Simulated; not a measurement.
in.yaml

```yaml
crystal:
  periodic: [false, false, false]
  atoms:
    - {symbol: Na, position_ang: [0.000000, 0.000000, 0.347145]}
    - {symbol: H, position_ang: [0.000000, -0.670697, -3.958958]}
    - {symbol: H, position_ang: [0.000000, 0.670697, -3.958958]}
basis:
  gaussian: {orbitals: def2-SVP}
total_charge: 1
correlation: {method: fic_mrcisd_q_relaxed, electrons: all, active_space: {window: {electrons: 10, orbitals: 6}}}
```

```sh
$ dft run in.yaml --threads 1 --pin off --events-out ev --progress --plain --max-ram 2393MiB
```

Log:

```
242 factors; integrals over basis functions are off by at most 3.8e-4 eV
mean field evaluation 1: about -4425.8332 eV, gradient 2.6e0 eV
mean field evaluation 2: about -4425.8325 eV, gradient 2.6e0 eV
mean field evaluation 4: about -4425.8688 eV, gradient 4.5e-2 eV
mean field evaluation 8: about -4425.8687 eV, gradient 8.3e-7 eV
mean field -4425.86873951 eV, -162.6476762155 hartree, gradient 8.1e-7 eV, S^2 0.000000; 0 other end points of the search recorded, 0 dependent functions left out; unrestricted orbitals would lower it
reference -4425.86873951 eV, -162.6476762155 hartree; 6, 6 occupied and 19, 19 virtual orbitals, 242 factors
state -4427.04888661 eV, -162.6910458216 hartree
contracted CI cycle   1: correlation 0.00000000 eV, 0.0000000000 hartree, residual 4.06e0 eV
contracted CI cycle   2: correlation -0.20010575 eV, -0.0073537507 hartree, residual 6.30e-1 eV
contracted CI cycle   3: correlation -0.20645413 eV, -0.0075870495 hartree, residual 3.25e-1 eV
contracted CI cycle   4: correlation -0.20803890 eV, -0.0076452885 hartree, residual 7.45e-2 eV
contracted CI cycle   5: correlation -0.20809437 eV, -0.0076473270 hartree, residual 2.23e-2 eV
contracted CI cycle   6: correlation -0.20809745 eV, -0.0076474402 hartree, residual 6.17e-3 eV
contracted CI cycle   7: correlation -0.20809752 eV, -0.0076474429 hartree, residual 2.03e-3 eV
contracted CI cycle   8: correlation -0.20809753 eV, -0.0076474431 hartree, residual 1.87e-4 eV
state -4427.04888661 eV, -162.6910458216 hartree; corrected -4427.25762880 eV, -162.6987169555 hartree
WARN: 4 active orbitals are nearly empty or full. The corrections depend on them more than the energy does, and are more stable in an active space without them
Total energy: -4427.25762880 eV, -162.6987169555 hartree
```

Ran on 1 thread of AMD EPYC 7B13, shared host: 0.75 s wall, 0.11 GiB peak host memory.
